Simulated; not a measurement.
The same path of BFH2O (5 atoms, charge 0, multiplicity 1) was run 3 times with different band settings. Lost on the way: B1–O2, B1–H4. Made: O2–H4.

The calculation used RKS PBE-D4/def2-SVP.

Relaxed end points:

```xyz
5
Properties=species:S:1:pos:R:3
B 0.385 -0.015 0.084
O 0.578 -0.119 1.419
H -0.263 -0.210 1.907
H 1.341 0.104 -0.651
F -0.857 -0.042 -0.427
```

```xyz
5
Properties=species:S:1:pos:R:3
B -0.251 -0.487 -0.791
O 0.763 0.380 1.320
H 0.517 -0.421 1.825
H 1.482 0.038 0.751
F -1.326 0.208 -0.774
```

Common settings: movable images 5; climbing image yes; optimiser quadratic models (default); start path through a guess of the saddle point; iteration limit 60; end points relaxed.

| run | spring | force threshold |
| --- | --- | --- |
| 1 | 5.0 eV/Å² | 0.03 eV/Å |
| 2 | 2.0 to 10.0 eV/Å², energy-weighted | 0.03 eV/Å |
| 3 | 5.0 eV/Å² | 0.5 eV/Å |

Q: What does each run give, and how far can it be trusted?

A: Run 1: converged after 30 iterations, highest image 4.429 eV above the first end. Neighbouring images differ by up to 2.0 eV, so the band resolves the path poorly. A vibrational analysis at the climbing image gives one clearly imaginary mode, 1212i cm⁻¹: a first-order saddle point.
Run 2: converged after 25 iterations, highest image 4.429 eV above the first end. Neighbouring images differ by up to 2.3 eV, so the band resolves the path poorly. Another band between the same ends (5 images) ends at a top of the same energy, where a vibrational analysis finds 1 clearly imaginary mode.
Run 3: converged after 10 iterations, highest image 4.441 eV above the first end. The threshold of 0.5 eV/Å is loose, so the images may lie well off the minimum-energy path. The profile has 2 maxima (images 1, 4) with wells between them (image 2): this band takes more than one step, which may be the mechanism or a detour left from its start path. Neighbouring images differ by up to 2.6 eV, so the band resolves the path poorly. The order of the stationary point at the top wasn't checked.
The orbitals stay closed-shell, which can raise the energy where a bond breaks towards radicals; this wasn't checked here.

Wall-clock times: PBE-D4/def2-SVP relaxation (2 runs, 5 atoms), 3.4 to 3.9 s each; PBE-D4/def2-SVP vibrational analysis, 7.3 s; PBE-D4/def2-SVP path search (3 runs, 5 atoms), 20 to 55 s each. They ran on one thread of Intel Xeon Platinum 8559C (Emerald Rapids). Launch command: `dft run input.yaml --threads 1 --pin off --max-ram 2048MiB --backend cpu --events-out ev --progress --plain --runs-dir out`. The times give a sense of scale, and aren't a controlled comparison. The hosts were shared, and the program was a development build.
